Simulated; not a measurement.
Input file:

```yaml
crystal:
  periodic: [false, false, false]
  atoms:
    - {symbol: O, position_ang: [-0.101302, 0.071000, 1.540263]}
    - {symbol: Ga, position_ang: [0.013370, 0.008775, -0.385321]}
    - {symbol: H, position_ang: [0.786965, -0.148596, 1.857862]}
    - {symbol: H, position_ang: [-0.103809, -1.585405, 0.347088]}
basis:
  gaussian: {orbitals: cc-pVDZ}
magnetization: {spin_polarized: true, initial_magnetization: 5}
correlation: {method: ccsdt, electrons: outside_noble_gas}
```

```sh
$ dft run in.yaml --threads 1 --pin off --events-out ev --progress --plain --max-ram 2393MiB
```

The program prints:

```
990 factors; integrals over basis functions are off by at most 1.8e-7 eV
mean field evaluation 1: about -54388.7728 eV, gradient 1.6e1 eV
mean field evaluation 2: about -54388.8288 eV, gradient 1.6e1 eV
mean field evaluation 4: about -54391.4013 eV, gradient 3.8e0 eV
mean field evaluation 8: about -54392.7131 eV, gradient 8.8e-1 eV
mean field evaluation 16: about -54392.7688 eV, gradient 9.6e-5 eV
mean field evaluation 32: about -54392.0498 eV, gradient 6.5e0 eV
mean field evaluation 64: about -54390.7041 eV, gradient 2.0e-1 eV
mean field evaluation 96: about -54389.2841 eV, gradient 8.3e-1 eV
mean field evaluation 128: about -54380.6048 eV, gradient 1.5e1 eV
mean field evaluation 160: about -54387.7199 eV, gradient 1.2e1 eV
mean field -54392.76879197 eV, -1998.8973843618 hartree, gradient 2.6e-6 eV, S^2 8.762077; 4 other end points of the search recorded, 0 dependent functions left out
determinant -54392.76879197 eV, -1998.8973843618 hartree, with singles and doubles -54397.99265111 eV, -1999.0893576445 hartree
determinant -54391.62008417 eV, -1998.8551701291 hartree, with singles and doubles -54396.76301924 eV, -1999.0441695067 hartree
determinant -54390.71025962 eV, -1998.8217346934 hartree, with singles and doubles -54396.01548938 eV, -1999.0166982912 hartree
15 core orbitals not correlated, not the lowest: weight in the atoms' cores, before any rotation towards them, 0.958 or more for the frozen orbitals, at most 0.061 for the correlated occupied ones
reference -54392.76879197 eV, -1998.8973843618 hartree; 8, 3 occupied and 28, 33 virtual orbitals, 990 factors
second order -4.65255121 eV of doubles, -0.00000000 eV of singles
...
cycle  19  -5.34379176 eV  change    3.1e-5 eV  update   2.5e-5
cycle  20  -5.34379064 eV  change    1.1e-6 eV  update   1.5e-5
cycle  21  -5.34379433 eV  change   -3.7e-6 eV  update   9.4e-6
cycle  22  -5.34379639 eV  change   -2.1e-6 eV  update   6.5e-6
cycle  23  -5.34379795 eV  change   -1.6e-6 eV  update   4.9e-6
cycle  24  -5.34379783 eV  change    1.2e-7 eV  update   3.9e-6
cycle  25  -5.34379786 eV  change   -3.5e-8 eV  update   3.1e-6
cycle  26  -5.34379983 eV  change   -2.0e-6 eV  update   2.5e-6
cycle  27  -5.34380124 eV  change   -1.4e-6 eV  update   1.9e-6
cycle  28  -5.34380200 eV  change   -7.6e-7 eV  update   1.3e-6
Total energy: -54398.11259397 eV, -1999.0937654632 hartree
```

Ran on 1 thread of Intel Xeon Platinum 8375C, shared host: 30 s wall, 0.26 GiB peak host memory.
